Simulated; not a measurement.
Isolated molecules relaxed with PBE0-D4/def2-TZVP; ΔE leaves out vibrations. CBS: MP2 limit from def2 TZ/QZ plus the TZ coupled-cluster correction, frozen cores. DFT in def2-TZVPP. One conformer a species, not always the lowest.

Reaction (isomerisation): `CC1(Cl)CO1` → `C=C(Cl)OC`

| level | ΔE (kJ/mol) |
| --- | --- |
| ωB97X-V | 15.9 |
| r2SCAN | 7.5 |
| HF/def2-QZVPP | -8.2 |
| MP2/def2-QZVPP | 13.9 |

What does CCSD(T)/CBS give? (Estimate.)

Computed: +5.3 kJ/mol. The listed levels differ from it by 10.6, 2.2, -13.5, 8.6 kJ/mol.

Largest T1 diagnostic among the species: 0.011.

From PBE to PBE0 (25 % exact exchange), in def2-TZVPP and without D4, ΔE moves by +4.9 kJ/mol. In def2-TZVPP, CCSD(T) changes the Hartree–Fock value by +13.8 kJ/mol (the triples alone add −0.4 kJ/mol) and MP2 changes it by +22.2 kJ/mol.

CCSD(T)/CBS has its own doubt, a few kJ/mol and more with outer-core shells, so smaller differences from it don't rank the levels.

Wall-clock times of runs on species here (10 atoms): PBE0-D4/def2-TZVPP single point (2 runs), 2.1 to 2.5 s each; PBE0-D4/def2-TZVP vibrational analysis, 2.1 min. They ran on 4 threads of Arm Neoverse V1 or Arm Neoverse V2. The hosts were shared, so the times are rough. The program was a development build.
